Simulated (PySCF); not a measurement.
Bonding in 2-methyl-3-butenenitrile

Compound: 2-methyl-3-butenenitrile, C₅H₇N.
Atom-mapped SMILES: `[CH2:1]=[CH:2][C@@H:3]([CH3:4])[C:5]#[N:6]` (hydrogens: H7, H8 on C1; H9 on C2; H10 on C3; H11, H12, H13 on C4)

Cartesian coordinates in Å at the GFN2-xTB level; atoms count from 1:
```
atom  x, y, z in Å
C1     1.9709   -0.7238    0.0323
C2     0.9059   -0.0776    0.4645
C3    -0.2798    0.2632   -0.3989
C4    -1.5529   -0.4181    0.1232
C5    -0.4593    1.6988   -0.3894
N6    -0.5996    2.8327   -0.3590
H7     2.0675   -1.0482   -0.9914
H8     2.7936   -0.9582    0.6854
H9     0.8271    0.2430    1.4946
H10   -0.0906   -0.0480   -1.4333
H11   -1.7617   -0.1044    1.1439
H12   -2.4063   -0.1615   -0.5005
H13   -1.4193   -1.4973    0.1109
```

Bond orders from the PBE0/pcSseg-1 density (PySCF). Isolated species at its GFN2-xTB geometry (one conformer only).

(1) How far do the computed orders between heavy atoms stray from the drawn ones?

(2) Give the Mayer order of every bond, beside its length.

Answers

(1) The largest departure is 0.067, at C5–N6 (drawn triple, 3.067).

(2) 
```json
{"bond": "C1–C2", "drawn as": "double", "length (Å)": "1.319", "Mayer order": "1.990"}
{"bond": "C2–C3", "drawn as": "single", "length (Å)": "1.506", "Mayer order": "0.976"}
{"bond": "C3–C4", "drawn as": "single", "length (Å)": "1.535", "Mayer order": "1.012"}
{"bond": "C3–C5", "drawn as": "single", "length (Å)": "1.447", "Mayer order": "0.963"}
{"bond": "C5–N6", "drawn as": "triple", "length (Å)": "1.143", "Mayer order": "3.067"}
{"bond": "C1–H7", "drawn as": "single", "length (Å)": "1.078", "Mayer order": "0.956"}
{"bond": "C1–H8", "drawn as": "single", "length (Å)": "1.076", "Mayer order": "0.950"}
{"bond": "C2–H9", "drawn as": "single", "length (Å)": "1.082", "Mayer order": "0.952"}
{"bond": "C3–H10", "drawn as": "single", "length (Å)": "1.097", "Mayer order": "0.927"}
{"bond": "C4–H11", "drawn as": "single", "length (Å)": "1.088", "Mayer order": "0.962"}
{"bond": "C4–H12", "drawn as": "single", "length (Å)": "1.088", "Mayer order": "0.960"}
{"bond": "C4–H13", "drawn as": "single", "length (Å)": "1.088", "Mayer order": "0.963"}
```

Bonds between the same two heavy elements. C–C: lowest C3–C5 (0.963, 1.447 Å), highest C1–C2 (1.990, 1.319 Å); in 2 of the 6 pairs the longer bond (by over 0.003 Å) has the higher order (by 0.02 or more).

Problem. Sum the orders of all bonds at each heavy atom with more than one neighbour and set the sums beside the valence in the SMILES.

Solution. C1 3.896 (drawn 4), C2 3.918 (drawn 4), C3 3.878 (drawn 4), C4 3.897 (drawn 4), C5 4.030 (drawn 4). Orders between atoms that aren't bonded are not in these sums.

The Mayer order sums products of elements of PS (density times overlap matrix) between the two atoms' basis functions, so it depends on the basis set.

The run behind these numbers computed NMR shieldings as well. Time: 11 s of wall time. Hardware: one thread, Arm Neoverse V1, on a shared host.
